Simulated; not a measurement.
System: zinc-blende CuCl. Method: r²SCAN (PAW).

Settings: plane-wave cutoff 600 eV, 12×12×12 k mesh, no spin polarisation, scalar-relativistic PAW data made under PBE.

Computed at the level's own relaxed cell.

Hill averages of the elastic tensor: K = 56.9 GPa, G = 9.2 GPa. Volume 19.219 Å³/atom, mean atomic mass 49.499 u.

Problem. Work out the density, the sound velocities of a polycrystal and the elastic Debye temperature at this level.

Solution. ρ = 1.66054 × 49.499/19.219 = 4.277 g/cm³. v_l = √[(K + 4G/3)/ρ] = 4.021 km/s and v_t = √(G/ρ) = 1.467 km/s. The mean follows from 3/v_m³ = 1/v_l³ + 2/v_t³: v_m = 1.666 km/s. Θ_D = (ħ/k_B) v_m (6π²/V)^(1/3) = 76.38 K Å s/km × 1.666 × 1.4551 Å⁻¹ = 185 K, counting all atoms of the cell.

The program is a quantum-chemistry and plane-wave code.
